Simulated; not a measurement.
Input:

```yaml
crystal:
  periodic: [false, false, false]
  atoms:
    - { symbol: B, position_ang: [-0.057578, 0.182938, 0.137745] }
    - { symbol: O, position_ang: [-0.06673, -0.004224, 1.689379] }
    - { symbol: H, position_ang: [-0.991104, -0.140217, 1.967345] }
    - { symbol: H, position_ang: [0.956764, -0.1906, -0.362334] }
    - { symbol: Cl, position_ang: [-1.621695, -0.270917, -0.64097] }
    - { symbol: H, position_ang: [-0.000721, 1.525614, 0.182542] }
    - { symbol: H, position_ang: [-0.046835, 1.158708, 1.146894] }
basis:
  gaussian: { orbitals: "6-31G*" }
hamiltonian:
  xc: r2scan
  dispersion: d4
md:
  timestep: 0.5
  n_steps: 200
  ensemble: nve
  temperature: 100.0
  initial_velocities: maxwell_boltzmann
  seed: 11312
```

Launched with:

```bash
$ dft run input.yaml --threads 1 --pin off --max-ram 2048MiB --backend cpu --events-out ev --progress --plain --runs-dir out
```

Hardware: 1 thread of Arm Neoverse V1 (shared host).

Q: Roughly how long does this run take, and how much memory?

A: 8.3 min, with a peak of 0.11 GiB, for 201 ionic steps.
